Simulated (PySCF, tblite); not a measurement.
# C2H5N: protonation, part 2 of 2

tblite 0.8.0 and PySCF 2.14.0. Atoms count from 0. Earlier steps stand in the parts before.

## 8. Infrared spectrum with GFN2-xTB

The job: settings as JSON, then the geometry in Å.

```
{"job": {"kind": "ir", "xc": "GFN2-xTB", "basis": "xTB"}, "charge": 1, "multiplicity": 1}
C      0.978799    -0.131580     0.187329
C     -0.261647     0.546312    -0.123340
N     -1.299604    -0.035072    -0.597423
H      1.238263     0.044909     1.235888
H      1.796173     0.338400    -0.368677
H      0.957135    -1.199764    -0.016199
H     -0.316936     1.618582     0.054800
H     -1.302844    -1.037783    -0.781000
H     -2.158885     0.465607    -0.809013
```

The program printed:

```text
mode    cm-1     km/mol
  1     188.0     19.25
  2     444.6      5.32
  3     582.4     11.56
  4     814.1    226.62
  5     929.1     59.62
  6     948.1     12.36
  7     991.4     29.12
  8    1005.1      8.37
  9    1202.5     32.57
 10    1285.7     13.93
 11    1320.6    216.08
 12    1367.4     37.97
 13    1387.9      4.48
 14    1435.1     63.50
 15    1660.2    289.41
 16    2952.4     31.36
 17    2989.1     39.72
 18    3012.2      2.99
 19    3059.0      0.45
 20    3315.8    116.32
 21    3367.2    123.58
ZPE 204.908  H(298)-E 218.301  G(298)-E 138.996 kJ/mol  S 265.99 J/(mol K)
```

Which atoms move in the most intense modes:

| cm⁻¹ | km/mol | atoms |
| --- | --- | --- |
| 814 | 226.6 | H8 47 %, H7 24 %, N2 22 % |
| 929 | 59.6 | H4 22 %, H3 22 %, H7 16 %, C0 13 % |
| 1321 | 216.1 | H3 39 %, H4 39 %, C0 12 % |
| 1435 | 63.5 | H5 24 %, H8 16 %, H3 14 %, H4 14 % |
| 1660 | 289.4 | C1 55 %, N2 36 % |
| 2989 | 39.7 | H3 47 %, H4 44 % |
| 3316 | 116.3 | H7 77 %, H8 18 % |
| 3367 | 123.6 | H8 75 %, H7 16 % |

## 9. Relaxing the molecule at PBE0-D3(BJ)/def2-SVP

This step treats C₂H₆N+, `CC=[NH2+]`.

The job, as its differences from that of step 8:

```diff
@@ -1,2 +1,2 @@
-{"job": {"kind": "ir", "xc": "GFN2-xTB", "basis": "xTB"}, "charge": 1, "multiplicity": 1}
+{"job": {"xc": "PBE0", "basis": "def2-SVP", "d3": "d3bj", "grid": 1, "kind": "geom"}, "charge": 1, "multiplicity": 1}
 C      0.978799    -0.131580     0.187329
```

The program printed:

```text
step   0  E = -134.05904910  max force = 0.007361
step   1  E = -134.05966211  max force = 0.001482
step   2  E = -134.05966818  max force = 0.000138
optimisation converged
```

It took 2.8 s on 1 thread of Arm Neoverse V2, shared host.

Relaxation path:

| step | energy from step 0 (eV) | largest force component (eV/Å) |
| --- | --- | --- |
| 0 | 0.0000 | 0.3785 |
| 1 | -0.0167 | 0.0762 |
| 2 | -0.0168 | 0.0071 |

Close pairs (by a distance rule), those that changed most:

| bond | before (Å) | after (Å) | change (Å) |
| --- | --- | --- | --- |
| C0–C1 | 1.447 | 1.460 | +0.013 |
| C1–H6 | 1.088 | 1.099 | +0.011 |
| C0–H4 | 1.095 | 1.105 | +0.010 |
| C0–H3 | 1.095 | 1.105 | +0.010 |
| C0–H5 | 1.088 | 1.098 | +0.010 |
| N2–H8 | 1.017 | 1.021 | +0.005 |
| C1–N2 | 1.281 | 1.284 | +0.004 |
| N2–H7 | 1.019 | 1.022 | +0.003 |

The next job starts from the end point, and lists it.

| at the end point | value |
| --- | --- |
| point group (found at 0.08 Å tolerance) | Cs |
| rotational constants (GHz, main isotopes) | 47.866, 9.379, 8.238 |

## 10. Harmonic vibrations (C2H6N+): PBE0-D3(BJ)/def2-SVP

The job: settings as JSON, then the geometry in Å.

```
{"job": {"xc": "PBE0", "basis": "def2-SVP", "d3": "d3bj", "grid": 2, "kind": "hessian"}, "charge": 1, "multiplicity": 1}
C      0.989891    -0.146563     0.196882
C     -0.258209     0.541895    -0.121399
N     -1.301084    -0.026986    -0.609687
H      1.230670     0.035046     1.259716
H      1.808223     0.335048    -0.368328
H      0.969496    -1.224520    -0.009903
H     -0.336366     1.623182     0.058581
H     -1.322221    -1.029429    -0.809887
H     -2.151819     0.498838    -0.816818
```

The program printed:

```text
coarse grid: 6960 points
cycle   1  E = -134.0287589577  dE =  4.820e-01  |g| = 2.388e-01  |ddm| = 2.764e+00
cycle   2  E = -134.0321485934  dE = -3.390e-03  |g| = 2.290e-01  |ddm| = 5.547e-01
cycle   3  E = -134.0457435188  dE = -1.359e-02  |g| = 2.375e-02  |ddm| = 2.193e-01
cycle   4  E = -134.0458700266  dE = -1.265e-04  |g| = 4.564e-03  |ddm| = 2.252e-02
cycle   5  E = -134.0458724546  dE = -2.428e-06  |g| = 2.948e-03  |ddm| = 4.925e-03
final grid: 65640 points
cycle   6  E = -134.0596704432  dE = -1.467e-05  |g| = 5.781e-03  |ddm| = 1.464e-02
cycle   7  E = -134.0596662742  dE =  4.169e-06  |g| = 7.141e-03  |ddm| = 1.071e-02
cycle   8  E = -134.0596789879  dE = -1.271e-05  |g| = 1.354e-03  |ddm| = 5.952e-03
cycle   9  E = -134.0596793727  dE = -3.848e-07  |g| = 5.103e-05  |ddm| = 8.761e-04
cycle  10  E = -134.0596793733  dE = -5.937e-10  |g| = 2.691e-05  |ddm| = 6.658e-05
cycle  11  E = -134.0596793735  dE = -1.611e-10  |g| = 5.470e-06  |ddm| = 2.656e-05
cycle  12  E = -134.0596793735  dE = -6.565e-12  |g| = 1.653e-06  |ddm| = 5.838e-06
converged SCF energy = -134.0596793735

mode    cm-1
  1     190.3
  2     455.1
  3     618.7
  4     870.9
  5     937.9
  6    1008.3
  7    1012.9
  8    1126.1
  9    1247.3
 10    1346.9
 11    1411.3
 12    1416.4
 13    1429.6
 14    1586.5
 15    1783.7
 16    3047.1
 17    3124.9
 18    3190.9
 19    3203.8
 20    3514.5
 21    3628.8
ZPE 216.238  H(298)-E 229.395  G(298)-E 150.373 kJ/mol  S 265.04 J/(mol K)
```

Wall time 31 s (1 thread of Arm Neoverse V2, shared host); peak memory 1.1 GiB.

Zero-point energy 216.24 kJ/mol (xTB gave 204.91).

## 11. Single point (C₂H₆N+): wB97X-D3(BJ)/def2-TZVP

Geometry: PBE0-D3(BJ)/def2-SVP.

The job, as its differences from that of step 10:

```diff
@@ -1,2 +1,2 @@
-{"job": {"xc": "PBE0", "basis": "def2-SVP", "d3": "d3bj", "grid": 2, "kind": "hessian"}, "charge": 1, "multiplicity": 1}
+{"job": {"kind": "sp", "xc": "wB97X", "basis": "def2-TZVP", "d3": "d3bj", "grid": 2}, "charge": 1, "multiplicity": 1}
 C      0.989891    -0.146563     0.196882
```

The program printed:

```text
coarse grid: 6960 points
cycle   1  E = -134.4059946297  dE =  6.276e-01  |g| = 3.160e-01  |ddm| = 1.936e+00
cycle   2  E = -134.4313181467  dE = -2.532e-02  |g| = 1.882e-01  |ddm| = 4.111e-01
cycle   3  E = -134.4391139116  dE = -7.796e-03  |g| = 2.837e-02  |ddm| = 1.185e-01
cycle   4  E = -134.4393453109  dE = -2.314e-04  |g| = 8.136e-03  |ddm| = 5.063e-02
cycle   5  E = -134.4393572778  dE = -1.197e-05  |g| = 4.125e-03  |ddm| = 9.296e-03
cycle   6  E = -134.4393609511  dE = -3.673e-06  |g| = 8.316e-04  |ddm| = 4.040e-03
final grid: 65640 points
cycle   7  E = -134.4271404695  dE = -2.974e-05  |g| = 2.273e-03  |ddm| = 1.830e-02
cycle   8  E = -134.4271414499  dE = -9.804e-07  |g| = 1.282e-03  |ddm| = 2.210e-03
cycle   9  E = -134.4271418032  dE = -3.533e-07  |g| = 1.847e-04  |ddm| = 7.375e-04
cycle  10  E = -134.4271418204  dE = -1.713e-08  |g| = 6.675e-05  |ddm| = 2.387e-04
cycle  11  E = -134.4271418216  dE = -1.212e-09  |g| = 2.946e-05  |ddm| = 6.685e-05
converged SCF energy = -134.4271418216
```

Run time: 2 s. Hardware: 1 thread of Arm Neoverse V2, shared host; peak memory 0.54 GiB.

## 12. Single point (C₂H₅N): wB97X-D3(BJ)/def2-TZVP in acetonitrile

Geometry: PBE0-D3(BJ)/def2-SVP.

The job: settings as JSON, then the geometry in Å.

```
{"job": {"kind": "sp", "xc": "wB97X", "basis": "def2-TZVP", "d3": "d3bj", "grid": 2, "solvent": "acetonitrile"}, "charge": 0, "multiplicity": 1}
C      0.806213    -0.153048     0.050665
C     -0.523544     0.524463    -0.066697
N     -1.673407    -0.005894    -0.105206
H      1.339450     0.200790     0.948374
H      1.443638     0.100123    -0.812488
H      0.702754    -1.247321     0.107077
H     -0.483046     1.628010    -0.126394
H     -1.590128    -1.028622    -0.042535
```

The program printed:

```text
final grid: 60272 points
cycle   1  E = -134.0717998907  dE = -1.180e-03  |g| = 3.062e-02  |ddm| = 2.171e-01
cycle   2  E = -134.0719048501  dE = -1.050e-04  |g| = 2.977e-02  |ddm| = 7.038e-02
cycle   3  E = -134.0720884201  dE = -1.836e-04  |g| = 4.662e-03  |ddm| = 2.035e-02
cycle   4  E = -134.0721031587  dE = -1.474e-05  |g| = 1.104e-03  |ddm| = 2.443e-02
cycle   5  E = -134.0721039144  dE = -7.558e-07  |g| = 3.905e-04  |ddm| = 4.874e-03
cycle   6  E = -134.0721039774  dE = -6.298e-08  |g| = 1.033e-04  |ddm| = 1.114e-03
cycle   7  E = -134.0721039840  dE = -6.565e-09  |g| = 2.083e-05  |ddm| = 5.145e-04
converged SCF energy = -134.0721039840
```

Wall time 1.8 s (1 thread of Arm Neoverse V2, shared host); peak memory 0.53 GiB.

## 13. Single point (C₂H₆N+): wB97X-D3(BJ)/def2-TZVP in acetonitrile

Geometry: PBE0-D3(BJ)/def2-SVP.

The job: settings as JSON, then the geometry in Å.

```
{"job": {"kind": "sp", "xc": "wB97X", "basis": "def2-TZVP", "d3": "d3bj", "grid": 2, "solvent": "acetonitrile"}, "charge": 1, "multiplicity": 1}
C      0.989891    -0.146563     0.196882
C     -0.258209     0.541895    -0.121399
N     -1.301084    -0.026986    -0.609687
H      1.230670     0.035046     1.259716
H      1.808223     0.335048    -0.368328
H      0.969496    -1.224520    -0.009903
H     -0.336366     1.623182     0.058581
H     -1.322221    -1.029429    -0.809887
H     -2.151819     0.498838    -0.816818
```

The program printed:

```text
final grid: 65640 points
cycle   1  E = -134.5315981427  dE = -7.202e-04  |g| = 1.237e-02  |ddm| = 1.219e-01
cycle   2  E = -134.5316646592  dE = -6.652e-05  |g| = 7.344e-03  |ddm| = 3.221e-02
cycle   3  E = -134.5316792285  dE = -1.457e-05  |g| = 3.426e-03  |ddm| = 8.016e-03
cycle   4  E = -134.5316838472  dE = -4.619e-06  |g| = 7.328e-04  |ddm| = 6.897e-03
cycle   5  E = -134.5316841191  dE = -2.719e-07  |g| = 2.945e-04  |ddm| = 1.129e-03
cycle   6  E = -134.5316841540  dE = -3.498e-08  |g| = 6.381e-05  |ddm| = 3.651e-04
cycle   7  E = -134.5316841567  dE = -2.686e-09  |g| = 1.453e-05  |ddm| = 1.821e-04
converged SCF energy = -134.5316841567
```

Run time: 2.1 s. Hardware: 1 thread of Arm Neoverse V2, shared host; peak memory 0.57 GiB.

## 14. Protonation: wB97X-D3(BJ)/def2-TZVP

This step combines the energies above: geometries from PBE0-D3(BJ)/def2-SVP, zero-point and thermal terms from PBE0-D3(BJ)/def2-SVP.

The job: settings as JSON, then the geometry in Å.

```
{"job": {"kind": "pa", "geom": {"xc": "PBE0", "basis": "def2-SVP", "d3": "d3bj", "grid": 1}, "hess": 1, "level": {"xc": "wB97X", "basis": "def2-TZVP", "d3": "d3bj", "solvents": ["acetonitrile"]}}, "charge": 0, "multiplicity": 1}
C      0.806213    -0.153048     0.050665
C     -0.523544     0.524463    -0.066697
N     -1.673407    -0.005894    -0.105206
H      1.339450     0.200790     0.948374
H      1.443638     0.100123    -0.812488
H      0.702754    -1.247321     0.107077
H     -0.483046     1.628010    -0.126394
H     -1.590128    -1.028622    -0.042535
```

Output (the driver's rows laid out field by field):

```text
protonation site by site, wB97X-D3(BJ)/def2-TZVP // PBE0-D3(BJ)/def2-SVP

row 1
  formula                 C2H6N
  charge                  1
  multiplicity            1
  smiles                  CC=[NH2+]
  kept                    yes
  pieces                  1
  point_group             Cs
  atom                    2
  element                 N
  electronic              955.48
  enthalpy                925.61
  free_energy             893.77
  solution                acetonitrile 1144.91
  share_gas               1.0
  share_solution          acetonitrile 1.0
```

Wall time 68 s (1 thread of Arm Neoverse V2, shared host); peak memory 0.57 GiB.

Energy given off on adding a proton (kJ/mol, gas phase, 298 K for the thermal columns):

| site | product | electronic | enthalpy | free energy |
| --- | --- | --- | --- | --- |
| N2 | CC=[NH2+] | 955.5 | 925.6 | 893.8 |

Free energies in a continuum (kJ/mol, same sign; the bare proton is left unsolvated, so these are no solution acidities or basicities): acetonitrile: N2 1144.9.

## 15. Results

The summary covers parts 1 to 2.

| quantity | value |
| --- | --- |
| strongest single infrared mode (GFN2-xTB) | 1755 cm⁻¹, 184 km/mol |
| zero-point energy (GFN2-xTB) | 42.0 kcal/mol |
| point group | Cs |
| rotational constants (main isotopes) | 50.53, 9.84, 8.68 GHz |
| proton affinity (−ΔH), N2 (wB97X-D3(BJ)/def2-TZVP) | 925.6 kJ/mol |

No mode is imaginary among the 18: a minimum at this level. The strongest single mode, at 1755 cm⁻¹, moves mainly C1 and N2. Unscaled tight-binding wavenumbers are off by several per cent, some by more. Its intensities can rank the bands wrongly. Over 2 steps the energy fell by 0.039 eV; of the close pairs, C1–H6 changed most, 1.088 to 1.106 Å (PBE0/def2-SVP). The proton affinity (−ΔH) at N2 is 925.6 kJ/mol at wB97X-D3(BJ)/def2-TZVP; zero-point and thermal terms move it by -29.9 kJ/mol from the electronic value.
